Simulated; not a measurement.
Input file:

```yaml
crystal:
  periodic: [false, false, false]
  atoms:
    - {symbol: Ge, position_ang: [0.002913, 0.002597, 0.301943]}
    - {symbol: O, position_ang: [-0.015164, -0.013546, -1.504057]}
    - {symbol: H, position_ang: [1.554688, 0.045879, 0.563736]}
    - {symbol: H, position_ang: [-0.740859, 1.253125, 0.800904]}
    - {symbol: H, position_ang: [-0.783051, -1.271149, 0.749414]}
basis:
  gaussian: {orbitals: cc-pVDZ, point_charges: [{charge: 0.50, position_ang: [5.290, 0.585, 0.748]}]}
magnetization: {spin_polarized: true, initial_magnetization: 1}
correlation: {method: bccd, electrons: outside_noble_gas}
scf: {omitted_lower_state_checks: [cluster_reference]}
output: {forces: true}
```

```sh
$ dft run in.yaml --threads 1 --pin off --events-out ev --progress --plain --max-ram 2393MiB
```

Log:

```
these checks for a lower state are left out or cut short: cluster_reference
584 factors; integrals over basis functions are off by at most 9.4e-4 eV
mean field evaluation 1: about -58548.8494 eV, gradient 2.9e1 eV
mean field evaluation 2: about -58548.8664 eV, gradient 2.9e1 eV
mean field evaluation 4: about -58555.4463 eV, gradient 6.3e0 eV
mean field evaluation 8: about -58556.0612 eV, gradient 5.7e-1 eV
mean field evaluation 16: about -58556.0713 eV, gradient 2.2e-2 eV
mean field evaluation 32: about -58556.1039 eV, gradient 4.1e-3 eV
mean field evaluation 64: about -58556.1031 eV, gradient 3.7e-2 eV
mean field evaluation 96: about -58556.0702 eV, gradient 8.1e-2 eV
mean field -58556.10392306 eV, -2151.8971284195 hartree, gradient 2.0e-6 eV, S^2 0.757000; 5 other end points of the search recorded, 0 dependent functions left out
15 core orbitals not correlated: weight in the atoms' cores, before any rotation towards them, 0.992 or more for the frozen orbitals, at most 0.007 for the correlated occupied ones
reference -58556.10392306 eV, -2151.8971284195 hartree; 7, 6 occupied and 34, 35 virtual orbitals, 584 factors
second order -6.56746395 eV of doubles, -0.00000000 eV of singles
cycle   1  -7.21576348 eV  change   -6.5e-1 eV  update   7.1e-2
cycle   2  -7.45357693 eV  change   -2.4e-1 eV  update   2.4e-2
...
cycle  27  -7.50773843 eV  change   -2.4e-7 eV  update   6.9e-7
cycle  28  -7.50773860 eV  change   -1.7e-7 eV  update   4.4e-7
cycle  29  -7.50773853 eV  change    7.5e-8 eV  update   2.5e-7
cycle  30  -7.50773853 eV  change   -4.6e-9 eV  update   1.2e-7
cycle  31  -7.50773855 eV  change   -1.5e-8 eV  update   6.4e-8
cycle  32  -7.50773854 eV  change    8.7e-9 eV  update   3.7e-8
cycle  33  -7.50773855 eV  change   -7.7e-9 eV  update   2.5e-8
cycle  34  -7.50773855 eV  change   -4.8e-9 eV  update   1.8e-8
cycle  35  -7.50773855 eV  change    4.6e-9 eV  update   1.4e-8
the calculation of the forces begins
the multipliers restart with 30 DIIS vectors
mean field evaluation 128: about -58556.0796 eV, gradient 1.1e-1 eV
Total energy: -58563.61166160 eV, -2152.1730327222 hartree
Atom 0 at     0.002913     0.002597     0.301943 Å, force    -0.197868    -0.182489     0.198051 eV/Å
Atom 1 at    -0.015164    -0.013546    -1.504057 Å, force     0.076487    -0.018053    -0.597539 eV/Å
Atom 2 at     1.554688     0.045879     0.563736 Å, force    -0.503921    -0.101123     0.166653 eV/Å
Atom 3 at    -0.740859     1.253125     0.800904 Å, force     0.166685     0.076926     0.177433 eV/Å
Atom 4 at    -0.783051    -1.271149     0.749414 Å, force     0.457617     0.225803     0.067845 eV/Å
Dipole moment:    -0.071924    -0.017176     0.425464 e Å
Checks for a lower state left out: cluster_reference
```

Forces (eV/Å):
```
Ge  -0.198 -0.182  0.198
O    0.076 -0.018 -0.598
H   -0.504 -0.101  0.167
H    0.167  0.077  0.177
H    0.458  0.226  0.068
```

Ran on 1 thread of Intel Xeon 6975P-C, shared host: 28 s wall, 0.28 GiB peak host memory.
